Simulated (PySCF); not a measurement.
Species: C₅H₆O.
SMILES with atom numbers: `[CH3:1][c:2]1[cH:3][cH:4][cH:5][o:6]1` (hydrogens: H7, H8, H9 on C1; H10 on C3; H11 on C4; H12 on C5)

The same species was optimised twice, with GFN2-xTB and with PBE0-D3(BJ)/def2-SVP (PySCF), and the same property calculations (PySCF, gas phase) were run on both structures.

| coordinate | GFN2-xTB | PBE0-D3(BJ)/def2-SVP | change |
| --- | --- | --- | --- |
| C3–C4 (Å) | 1.418 | 1.431 | +0.013 |
| C1–C2 (Å) | 1.487 | 1.481 | -0.006 |
| C5–O6 (Å) | 1.346 | 1.350 | +0.004 |
| C4–C5 (Å) | 1.358 | 1.361 | +0.003 |
| C2–C3 (Å) | 1.363 | 1.366 | +0.003 |
| C2–O6 (Å) | 1.351 | 1.354 | +0.003 |
| C1–C2–C3 (°) | 131.7 | 133.4 | +1.7 |
| C1–C2–O6 (°) | 118.5 | 117.1 | -1.4 |
| C2–O6–C5 (°) | 107.4 | 108.0 | +0.6 |
| C4–C5–O6 (°) | 110.6 | 110.3 | -0.3 |
| C3–C2–O6 (°) | 109.8 | 109.5 | -0.3 |
| C3–C4–C5 (°) | 105.8 | 105.8 | 0.0 |
| C2–C3–C4 (°) | 106.4 | 106.4 | 0.0 |

Rotational constants: A = 8893, B = 3586, C = 2597 MHz (GFN2-xTB) against A = 8850, B = 3564, C = 2582 MHz (PBE0-D3(BJ)/def2-SVP). Point groups within 0.08 Å: Cs and Cs.

On the GFN2-xTB structure: HOMO (eV) -6.31 [PBE0/pcSseg-1]; LUMO (eV) 0.50 [PBE0/pcSseg-1]; dipole (D) 0.60 [PBE0/pcSseg-1]; GIAO shielding of C1 (ppm) 170.5 [PBE0/pcSseg-1]; GIAO shielding of C2 (ppm) 29.9 [PBE0/pcSseg-1]; GIAO shielding of C3 (ppm) 73.4 [PBE0/pcSseg-1]; GIAO shielding of C4 (ppm) 69.7 [PBE0/pcSseg-1]; GIAO shielding of C5 (ppm) 41.1 [PBE0/pcSseg-1]; GIAO shielding of O6 (ppm) 28.4 [PBE0/pcSseg-1].

Problem. What do these properties become on the PBE0-D3(BJ)/def2-SVP structure?

Solution. 
```csv
property,level,on GFN2-xTB,on PBE0-D3(BJ)/def2-SVP,change
HOMO (eV),PBE0/pcSseg-1,-6.31,-6.33,-0.02
LUMO (eV),PBE0/pcSseg-1,0.50,0.46,-0.04
dipole (D),PBE0/pcSseg-1,0.60,0.57,-0.03
"energy, GFN2-xTB geometry as zero (kcal/mol)",PBE0/pcSseg-1,0.0,-0.4,-0.4
GIAO shielding of C1 (ppm),PBE0/pcSseg-1,170.5,169.2,-1.3
GIAO shielding of C2 (ppm),PBE0/pcSseg-1,29.9,29.5,-0.4
GIAO shielding of C3 (ppm),PBE0/pcSseg-1,73.4,72.3,-1.1
GIAO shielding of C4 (ppm),PBE0/pcSseg-1,69.7,68.5,-1.2
GIAO shielding of C5 (ppm),PBE0/pcSseg-1,41.1,39.6,-1.5
GIAO shielding of O6 (ppm),PBE0/pcSseg-1,28.4,23.3,-5.1
```

The heavy atoms differ by 0.013 Å rms after alignment. Among bonds between heavy atoms C3–C4 changes most (+0.013 Å). Changes are differences of the printed values. Neither structure is proved a minimum here.

Wall time of the runs with 12 atoms in the input: PBE0/pcSseg-1 NMR shielding (2 runs), 11 s each; PBE0-D3(BJ)/def2-SVP geometry optimisation, 37 s. They ran on one thread of Intel Xeon at 2.3 GHz. Each time covers all that its run computed. The hosts were shared, so the times are rough.
